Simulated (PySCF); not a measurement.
# How the numerical set-up moves the result for SiH⁺

The method stays; parts of the set-up, such as the basis or the Hamiltonian, are changed.

The runs use PySCF 2.14.0; method and basis as typed in the scripts.

1 further run of the same task is left out (it didn't finish).

## Step 1: The system as given

SiH⁺: 2 atoms, charge 1, spin multiplicity 1.

Bond lengths: Si1–H2 1.535 Å.

## Step 2: Base script

Contents of input.py:

```python
from pyscf import gto, scf, cc

mol = gto.M(
    atom='Si 0 0 0; H 0 0 1.535',
    basis='cc-pvtz-dk',
    charge=1,
    spin=0,
    verbose=4,
)
mf = scf.UHF(mol)
mf = mf.sfx2c1e()
mf = mf.density_fit(auxbasis='def2-universal-jkfit')
mf.kernel()
mycc = cc.CCSD(mf, frozen=5)
mycc.kernel()
mycc.ccsd_t()
mf.dip_moment()
print('orbital energies (hartree):', [e[max(0, n-3):n+3].round(4) for e, n in zip(mf.mo_energy, mol.nelec)])
```

Command:

```console
$ python input.py
```

The log of this run is left out.

Base result: E(SCF) = -289.766478 Eh, 8 cycles, E(CCSD) − E(SCF) = -0.09228 Eh, (T) = -0.00162 Eh.

The bond length is a typed value, not an optimised one. The dipole of an ion depends on the origin.

## Step 3: Def2-tzvpp (X2C off)

Variant 1 changes basis set: cc-pvtz-dk → def2-tzvpp; spin-free X2C: on → off.

input.py: that of step 2 with these lines changed.

```diff
@@ -4,3 +4,3 @@
     atom='Si 0 0 0; H 0 0 1.535',
-    basis='cc-pvtz-dk',
+    basis='def2-tzvpp',
     charge=1,
@@ -10,3 +10,2 @@
 mf = scf.UHF(mol)
-mf = mf.sfx2c1e()
 mf = mf.density_fit(auxbasis='def2-universal-jkfit')
```

Command:

```console
$ python input.py
```

Standard output:

```text
PySCF version 2.14.0

[INPUT] verbose = 4
[INPUT] num. atoms = 2
[INPUT] num. electrons = 14
[INPUT] charge = 1
[INPUT] spin (= nelec alpha-beta = 2S) = 0
[INPUT] symmetry False subgroup None
[INPUT] Mole.unit = angstrom
[INPUT] Symbol           X                Y                Z      unit          X                Y                Z       unit  Magmom
[INPUT]  1 Si     0.000000000000   0.000000000000   0.000000000000 AA    0.000000000000   0.000000000000   0.000000000000 Bohr   0.0
[INPUT]  2 H      0.000000000000   0.000000000000   1.535000000000 AA    0.000000000000   0.000000000000   2.900729601207 Bohr   0.0

nuclear repulsion = 4.82637195627362
number of shells = 20
number of NR pGTOs = 79
number of NR cGTOs = 56
basis = def2-tzvpp
ecp = {}

******** <class 'pyscf.df.df_jk.DFUHF'> ********
method = DFUHF
initial guess = minao
damping factor = 0
level_shift factor = 0
DIIS = <class 'pyscf.scf.diis.CDIIS'>
diis_start_cycle = 1
diis_space = 8
diis_damp = 0
SCF conv_tol = 1e-09
SCF conv_tol_grad = None
SCF max_cycles = 50
direct_scf = False
number electrons alpha = 7  beta = 7
Set gradient conv threshold to 3.16228e-05
******** <class 'pyscf.df.df.DF'> ********
auxbasis = def2-universal-jkfit
init E= -289.132588048295
[... the frontier-level lines of each cycle are left out ...]
cycle= 1 E= -289.123308266022  delta_E= 0.00928  |g|= 0.181  |ddm|= 0.692
cycle= 2 E= -289.157520179407  delta_E= -0.0342  |g|= 0.0482  |ddm|= 0.477
cycle= 3 E= -289.158735995655  delta_E= -0.00122  |g|= 0.0116  |ddm|= 0.0736
cycle= 4 E= -289.158856865537  delta_E= -0.000121  |g|= 0.00225  |ddm|= 0.0255
cycle= 5 E= -289.158863398113  delta_E= -6.53e-06  |g|= 0.000314  |ddm|= 0.00724
cycle= 6 E= -289.15886353367  delta_E= -1.36e-07  |g|= 5.05e-05  |ddm|= 0.00124
cycle= 7 E= -289.158863539157  delta_E= -5.49e-09  |g|= 2.82e-05  |ddm|= 0.000166
cycle= 8 E= -289.158863541985  delta_E= -2.83e-09  |g|= 1.44e-05  |ddm|= 9.15e-05
cycle= 9 E= -289.158863542959  delta_E= -9.74e-10  |g|= 3.74e-06  |ddm|= 7.07e-05
Extra cycle  E= -289.158863542986  delta_E= -2.71e-11  |g|= 2.51e-06  |ddm|= 7.5e-06
converged SCF energy = -289.158863542986  <S^2> = 3.7207037e-10  2S+1 = 1

******** <class 'pyscf.cc.dfuccsd.UCCSD'> ********
CC2 = 0
CCSD nocc = (np.int64(2), np.int64(2)), nmo = (51, 51)
frozen orbitals 5
max_cycle = 50
direct = 0
conv_tol = 1e-07
conv_tol_normt = 1e-06
diis_space = 6
diis_start_cycle = 0
diis_start_energy_diff = 1e+09
Init t2, MP2 energy = -0.0694795616906291
Init E_corr(UCCSD) = -0.069479561698965
cycle = 1  E_corr(UCCSD) = -0.0842524816222511  dE = -0.0147729199  norm(t1,t2) = 0.0602067
cycle = 2  E_corr(UCCSD) = -0.0890105658242861  dE = -0.0047580842  norm(t1,t2) = 0.0271319
cycle = 3  E_corr(UCCSD) = -0.0926488895804855  dE = -0.00363832376  norm(t1,t2) = 0.0140038
cycle = 4  E_corr(UCCSD) = -0.0925657418592968  dE = 8.31477212e-05  norm(t1,t2) = 0.00238993
cycle = 5  E_corr(UCCSD) = -0.0925653976051288  dE = 3.44254168e-07  norm(t1,t2) = 0.00064348
cycle = 6  E_corr(UCCSD) = -0.0925671152724981  dE = -1.71766737e-06  norm(t1,t2) = 0.000250329
cycle = 7  E_corr(UCCSD) = -0.0925648120944496  dE = 2.30317805e-06  norm(t1,t2) = 7.06235e-05
cycle = 8  E_corr(UCCSD) = -0.0925662079109054  dE = -1.39581646e-06  norm(t1,t2) = 1.31335e-05
cycle = 9  E_corr(UCCSD) = -0.0925663476878809  dE = -1.39776975e-07  norm(t1,t2) = 3.51715e-06
cycle = 10  E_corr(UCCSD) = -0.092566201045066  dE = 1.46642815e-07  norm(t1,t2) = 1.17875e-06
cycle = 11  E_corr(UCCSD) = -0.0925661633011774  dE = 3.77438886e-08  norm(t1,t2) = 1.98864e-07
UCCSD converged
E(UCCSD) = -289.2514297062868  E_corr = -0.09256616330117741
UCCSD(T) correction = -0.00163737448718788

WARN: System has nonzero charge 1; the dipole moment is origin-dependent.
Location of origin: [0. 0. 0.]

Dipole moment(X, Y, Z, Debye): -0.00000,  0.00000,  0.74848
orbital energies (hartree): [array([-4.599 , -0.9166, -0.6615, -0.2553, -0.2553, -0.0733]), array([-4.599 , -0.9166, -0.6615, -0.2553, -0.2553, -0.0733])]
```

Wall time 7.9 s (1 thread, shared host).

This run: E(SCF) = -289.158864 Eh, 9 cycles, E(CCSD) − E(SCF) = -0.09257 Eh, (T) = -0.00164 Eh.

## Step 4: Cartesian functions on

Variant 2 changes Cartesian functions: off → on.

input.py: that of step 2 with these lines changed.

```diff
@@ -7,2 +7,3 @@
     spin=0,
+    cart=True,
     verbose=4,
```

Command:

```console
$ python input.py
```

Standard output:

```text
[... 9 set-up lines left out, the same as in an earlier log ...]
[INPUT] Cartesian GTO integrals (6d 10f)
[... 5 set-up lines left out, the same as in an earlier log ...]
number of shells = 15
number of NR pGTOs = 81
number of NR cGTOs = 54
basis = cc-pvtz-dk
[... 2 set-up lines left out, the same as in an earlier log ...]
******** <class 'pyscf.df.df_jk.DFsfX2C1eUHF'> ********
method = DFsfX2C1eUHF
[... 13 set-up lines left out, the same as in an earlier log ...]
******** <class 'pyscf.x2c.sfx2c1e.SpinFreeX2CHelper'> ********
approx = 1e
xuncontract = 1
[... 3 set-up lines left out, the same as in an earlier log ...]
init E= -289.73556720529
[... the frontier-level lines of each cycle are left out ...]
cycle= 1 E= -289.731846272148  delta_E= 0.00372  |g|= 0.175  |ddm|= 0.732
cycle= 2 E= -289.765348056887  delta_E= -0.0335  |g|= 0.0427  |ddm|= 0.467
cycle= 3 E= -289.766512234738  delta_E= -0.00116  |g|= 0.01  |ddm|= 0.0894
cycle= 4 E= -289.766608866622  delta_E= -9.66e-05  |g|= 0.00197  |ddm|= 0.0259
cycle= 5 E= -289.766614168483  delta_E= -5.3e-06  |g|= 0.000263  |ddm|= 0.00454
cycle= 6 E= -289.766614272956  delta_E= -1.04e-07  |g|= 3.14e-05  |ddm|= 0.00117
cycle= 7 E= -289.766614274918  delta_E= -1.96e-09  |g|= 1.08e-05  |ddm|= 0.000223
cycle= 8 E= -289.766614275236  delta_E= -3.18e-10  |g|= 6.11e-06  |ddm|= 4.03e-05
Extra cycle  E= -289.766614275318  delta_E= -8.16e-11  |g|= 4.64e-06  |ddm|= 9.21e-06
converged SCF energy = -289.766614275318  <S^2> = 1.347674e-09  2S+1 = 1

******** <class 'pyscf.cc.dfuccsd.UCCSD'> ********
CC2 = 0
CCSD nocc = (np.int64(2), np.int64(2)), nmo = (49, 49)
frozen orbitals 5
max_cycle = 50
direct = 0
conv_tol = 1e-07
conv_tol_normt = 1e-06
diis_space = 6
diis_start_cycle = 0
diis_start_energy_diff = 1e+09
Init t2, MP2 energy = -0.0704356415199892
Init E_corr(UCCSD) = -0.070435641548763
cycle = 1  E_corr(UCCSD) = -0.0849907769883893  dE = -0.0145551354  norm(t1,t2) = 0.0594744
cycle = 2  E_corr(UCCSD) = -0.0896634329660155  dE = -0.00467265598  norm(t1,t2) = 0.0267286
cycle = 3  E_corr(UCCSD) = -0.0932150570687373  dE = -0.0035516241  norm(t1,t2) = 0.0137666
cycle = 4  E_corr(UCCSD) = -0.0931357710151359  dE = 7.92860536e-05  norm(t1,t2) = 0.0023336
cycle = 5  E_corr(UCCSD) = -0.0931313286719225  dE = 4.44234321e-06  norm(t1,t2) = 0.00063656
cycle = 6  E_corr(UCCSD) = -0.093134269839263  dE = -2.94116734e-06  norm(t1,t2) = 0.000254522
cycle = 7  E_corr(UCCSD) = -0.0931320977833041  dE = 2.17205596e-06  norm(t1,t2) = 6.92499e-05
cycle = 8  E_corr(UCCSD) = -0.0931334096768253  dE = -1.31189352e-06  norm(t1,t2) = 1.26087e-05
cycle = 9  E_corr(UCCSD) = -0.0931335352729995  dE = -1.25596174e-07  norm(t1,t2) = 3.34948e-06
cycle = 10  E_corr(UCCSD) = -0.0931334093178282  dE = 1.25955171e-07  norm(t1,t2) = 1.14221e-06
cycle = 11  E_corr(UCCSD) = -0.0931333685329491  dE = 4.07848791e-08  norm(t1,t2) = 2.1983e-07
UCCSD converged
E(UCCSD) = -289.8597476438505  E_corr = -0.09313336853294912
UCCSD(T) correction = -0.00165749869022688
Dipole moment(X, Y, Z, Debye):  0.00000, -0.00000,  0.75661
orbital energies (hartree): [array([-4.599 , -0.9187, -0.6611, -0.2549, -0.2549, -0.072 ]), array([-4.599 , -0.9187, -0.6611, -0.2549, -0.2549, -0.072 ])]
```

Run time: 7.6 s. Hardware: 1 thread, shared host.

This run: E(SCF) = -289.766614 Eh (-0.0037 eV from the base), 8 cycles, E(CCSD) − E(SCF) = -0.09313 Eh, (T) = -0.00166 Eh.

## Step 5: Cc-pvtz (X2C off)

Variant 3 changes basis set: cc-pvtz-dk → cc-pvtz; spin-free X2C: on → off.

input.py: that of step 2 with these lines changed.

```diff
@@ -4,3 +4,3 @@
     atom='Si 0 0 0; H 0 0 1.535',
-    basis='cc-pvtz-dk',
+    basis='cc-pvtz',
     charge=1,
@@ -10,3 +10,2 @@
 mf = scf.UHF(mol)
-mf = mf.sfx2c1e()
 mf = mf.density_fit(auxbasis='def2-universal-jkfit')
```

Command:

```console
$ python input.py
```

Standard output:

```text
[... 15 set-up lines left out, the same as in an earlier log ...]
number of NR pGTOs = 75
number of NR cGTOs = 48
basis = cc-pvtz
[... 19 set-up lines left out, the same as in an earlier log ...]
init E= -289.137060236282
[... the frontier-level lines of each cycle are left out ...]
cycle= 1 E= -289.12855162631  delta_E= 0.00851  |g|= 0.176  |ddm|= 0.663
cycle= 2 E= -289.162258024746  delta_E= -0.0337  |g|= 0.0416  |ddm|= 0.373
cycle= 3 E= -289.163409609533  delta_E= -0.00115  |g|= 0.00928  |ddm|= 0.0669
cycle= 4 E= -289.1635034646  delta_E= -9.39e-05  |g|= 0.00185  |ddm|= 0.0189
cycle= 5 E= -289.163508304852  delta_E= -4.84e-06  |g|= 0.000234  |ddm|= 0.00453
cycle= 6 E= -289.163508390947  delta_E= -8.61e-08  |g|= 2.89e-05  |ddm|= 0.000787
cycle= 7 E= -289.163508392475  delta_E= -1.53e-09  |g|= 1.05e-05  |ddm|= 9.19e-05
cycle= 8 E= -289.163508392762  delta_E= -2.87e-10  |g|= 6.09e-06  |ddm|= 2.62e-05
Extra cycle  E= -289.163508392838  delta_E= -7.65e-11  |g|= 4.59e-06  |ddm|= 8.82e-06
converged SCF energy = -289.163508392838  <S^2> = 1.231129e-09  2S+1 = 1

******** <class 'pyscf.cc.dfuccsd.UCCSD'> ********
CC2 = 0
CCSD nocc = (np.int64(2), np.int64(2)), nmo = (43, 43)
frozen orbitals 5
max_cycle = 50
direct = 0
conv_tol = 1e-07
conv_tol_normt = 1e-06
diis_space = 6
diis_start_cycle = 0
diis_start_energy_diff = 1e+09
Init t2, MP2 energy = -0.0693424493088833
Init E_corr(UCCSD) = -0.069342449335812
cycle = 1  E_corr(UCCSD) = -0.0841316012478298  dE = -0.0147891519  norm(t1,t2) = 0.0600113
cycle = 2  E_corr(UCCSD) = -0.0888565857038215  dE = -0.00472498446  norm(t1,t2) = 0.0269846
cycle = 3  E_corr(UCCSD) = -0.0924534598681907  dE = -0.00359687416  norm(t1,t2) = 0.0139199
cycle = 4  E_corr(UCCSD) = -0.0923692330428135  dE = 8.42268254e-05  norm(t1,t2) = 0.00237214
cycle = 5  E_corr(UCCSD) = -0.0923685513009814  dE = 6.81741832e-07  norm(t1,t2) = 0.000642993
cycle = 6  E_corr(UCCSD) = -0.0923703581814569  dE = -1.80688048e-06  norm(t1,t2) = 0.000247628
cycle = 7  E_corr(UCCSD) = -0.0923681646691256  dE = 2.19351233e-06  norm(t1,t2) = 6.997e-05
cycle = 8  E_corr(UCCSD) = -0.0923695058188528  dE = -1.34114973e-06  norm(t1,t2) = 1.26702e-05
cycle = 9  E_corr(UCCSD) = -0.0923696469763607  dE = -1.41157508e-07  norm(t1,t2) = 3.39846e-06
cycle = 10  E_corr(UCCSD) = -0.0923695099233674  dE = 1.37052993e-07  norm(t1,t2) = 1.13409e-06
cycle = 11  E_corr(UCCSD) = -0.0923694725418883  dE = 3.73814791e-08  norm(t1,t2) = 1.94203e-07
UCCSD converged
E(UCCSD) = -289.2558778653799  E_corr = -0.09236947254188831
UCCSD(T) correction = -0.00162770754615881

WARN: System has nonzero charge 1; the dipole moment is origin-dependent.
Location of origin: [0. 0. 0.]

Dipole moment(X, Y, Z, Debye):  0.00000,  0.00000,  0.77548
orbital energies (hartree): [array([-4.6004, -0.9175, -0.6609, -0.2554, -0.2554, -0.0703]), array([-4.6004, -0.9175, -0.6609, -0.2554, -0.2554, -0.0703])]
```

Run time: 5.1 s. Hardware: 1 thread, shared host.

Outcome: E(SCF) = -289.163508 Eh, 8 cycles, E(CCSD) − E(SCF) = -0.09237 Eh, (T) = -0.00163 Eh.

## Step 6: Density fitting auto

Variant 4 changes density fitting: def2-universal-jkfit → auto.

input.py: that of step 2 with these lines changed.

```diff
@@ -11,3 +11,3 @@
 mf = mf.sfx2c1e()
-mf = mf.density_fit(auxbasis='def2-universal-jkfit')
+mf = mf.density_fit()
 mf.kernel()
```

Command:

```console
$ python input.py
```

Standard output:

```text
[... 40 set-up lines left out, the same as in an earlier log ...]
auxbasis = None
ETB for Si: l = 0, exps = 0.15888 * 2^n , n = 0..16
ETB for Si: l = 1, exps = 0.158329044713849 * 2^n , n = 0..14
ETB for Si: l = 2, exps = 0.15778 * 2^n , n = 0..12
ETB for Si: l = 3, exps = 0.22399562495727457 * 2^n , n = 0..7
ETB for Si: l = 4, exps = 0.318 * 2^n , n = 0..2
ETB for H: l = 0, exps = 0.2054 * 2^n , n = 0..8
ETB for H: l = 1, exps = 0.39923727280904026 * 2^n , n = 0..5
ETB for H: l = 2, exps = 0.776 * 2^n , n = 0..2
[... 1 set-up line left out, the same as in an earlier log ...]
WARN: Even tempered Gaussians are generated as DF auxbasis for  Si H
[... 1 set-up line left out, the same as in an earlier log ...]
init E= -289.741410913305
[... the frontier-level lines of each cycle are left out ...]
cycle= 1 E= -289.731770363629  delta_E= 0.00964  |g|= 0.174  |ddm|= 0.661
cycle= 2 E= -289.765188808128  delta_E= -0.0334  |g|= 0.041  |ddm|= 0.372
cycle= 3 E= -289.766326737387  delta_E= -0.00114  |g|= 0.00915  |ddm|= 0.0671
cycle= 4 E= -289.766415862698  delta_E= -8.91e-05  |g|= 0.00184  |ddm|= 0.0183
cycle= 5 E= -289.766420631551  delta_E= -4.77e-06  |g|= 0.000234  |ddm|= 0.00447
cycle= 6 E= -289.766420716905  delta_E= -8.54e-08  |g|= 2.8e-05  |ddm|= 0.000778
cycle= 7 E= -289.76642071832  delta_E= -1.42e-09  |g|= 9.47e-06  |ddm|= 9.09e-05
cycle= 8 E= -289.766420718546  delta_E= -2.27e-10  |g|= 5.48e-06  |ddm|= 2.37e-05
Extra cycle  E= -289.766420718608  delta_E= -6.2e-11  |g|= 4.13e-06  |ddm|= 7.92e-06
converged SCF energy = -289.766420718608  <S^2> = 1.0016548e-09  2S+1 = 1

******** <class 'pyscf.cc.dfuccsd.UCCSD'> ********
CC2 = 0
CCSD nocc = (np.int64(2), np.int64(2)), nmo = (43, 43)
frozen orbitals 5
max_cycle = 50
direct = 0
conv_tol = 1e-07
conv_tol_normt = 1e-06
diis_space = 6
diis_start_cycle = 0
diis_start_energy_diff = 1e+09
Init t2, MP2 energy = -0.0697246596390339
Init E_corr(UCCSD) = -0.0697246596608783
cycle = 1  E_corr(UCCSD) = -0.0842545409300346  dE = -0.0145298813  norm(t1,t2) = 0.0595715
cycle = 2  E_corr(UCCSD) = -0.0889317195280022  dE = -0.0046771786  norm(t1,t2) = 0.0268438
cycle = 3  E_corr(UCCSD) = -0.0924981407926355  dE = -0.00356642126  norm(t1,t2) = 0.0138319
cycle = 4  E_corr(UCCSD) = -0.0924181184889902  dE = 8.00223036e-05  norm(t1,t2) = 0.00233632
cycle = 5  E_corr(UCCSD) = -0.0924139784855702  dE = 4.14000342e-06  norm(t1,t2) = 0.000641824
cycle = 6  E_corr(UCCSD) = -0.0924172166327682  dE = -3.2381472e-06  norm(t1,t2) = 0.000258049
cycle = 7  E_corr(UCCSD) = -0.0924148096870313  dE = 2.40694574e-06  norm(t1,t2) = 6.97535e-05
cycle = 8  E_corr(UCCSD) = -0.0924161541996247  dE = -1.34451259e-06  norm(t1,t2) = 1.27942e-05
cycle = 9  E_corr(UCCSD) = -0.0924162915535803  dE = -1.37353956e-07  norm(t1,t2) = 3.37884e-06
cycle = 10  E_corr(UCCSD) = -0.0924161728770461  dE = 1.18676534e-07  norm(t1,t2) = 1.15732e-06
cycle = 11  E_corr(UCCSD) = -0.0924161290330684  dE = 4.38439777e-08  norm(t1,t2) = 2.36029e-07
UCCSD converged
E(UCCSD) = -289.8588368476414  E_corr = -0.09241612903306841
UCCSD(T) correction = -0.00162238418298649
Dipole moment(X, Y, Z, Debye):  0.00000,  0.00000,  0.76016
orbital energies (hartree): [array([-4.5989, -0.9188, -0.6611, -0.255 , -0.255 , -0.0703]), array([-4.5989, -0.9188, -0.6611, -0.255 , -0.255 , -0.0703])]
```

It took 6.4 s on 1 thread, shared host.

Result: E(SCF) = -289.766421 Eh (+0.0016 eV from the base), 8 cycles, E(CCSD) − E(SCF) = -0.09242 Eh, (T) = -0.00162 Eh.

## Step 7: All runs together

```csv
run,E(SCF) (hartree),from base (eV),cycles,gap (eV),functions,after the SCF
base,-289.766478,0,8,11.05,48,"CCSD(T) correlation -2.555 eV, core frozen"
def2-tzvpp (X2C off),-289.158864,not comparable,9,11.05,56,"CCSD(T) correlation -2.563 eV, core frozen"
Cartesian functions on,-289.766614,-0.0037,8,11.05,54,"CCSD(T) correlation -2.579 eV, core frozen"
cc-pvtz (X2C off),-289.163508,not comparable,8,11.03,48,"CCSD(T) correlation -2.558 eV, core frozen"
density fitting auto,-289.766421,+0.0016,8,11.05,48,"CCSD(T) correlation -2.559 eV, core frozen"
```

Wall time on 1 thread, shared host, start-up included: base 5.4 s; def2-tzvpp (X2C off) 7.9 s; Cartesian functions on 7.6 s; cc-pvtz (X2C off) 5.1 s; density fitting auto 6.4 s.

Of the runs whose energies can be compared, “Cartesian functions on” moves the SCF energy most (-0.004 eV).
